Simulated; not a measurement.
System: chalcopyrite AgGaSe2. Method: RPBE (PAW).

Run with plane-wave cutoff 520 eV, 8×8×8 k mesh, Fermi–Dirac smearing 0.01 eV, no spin polarisation, scalar-relativistic PAW data made under PBE.

On both sides of the equilibrium volume: at 26.328 Å³/atom the pressure is 0.91 GPa and the direct gap at Γ 0.319 eV; at 27.402 Å³/atom they are -0.79 GPa and 0.243 eV. The fitted bulk modulus is 42.6 GPa.

### Question
Work out the volume deformation potential of this gap and its pressure coefficient, in two ways.

### Answer
a_V = dE_g/d ln V = (0.243 − 0.319)/ln(27.402/26.328) = -1.90 eV. Since dP = −B d ln V, dE_g/dP = −a_V/B = 45 meV/GPa. Straight from the pressures: (0.319 − 0.243)/(0.91 − (-0.79)) = 45 meV/GPa. At this level and over this range the gap at Γ widens under pressure.

Spin–orbit coupling is not included; it can close a gap this small.

Note: the cell is over a tenth larger than the published one (another phase or state, or a fault of the published cell, is possible).

The program is an electronic-structure code.
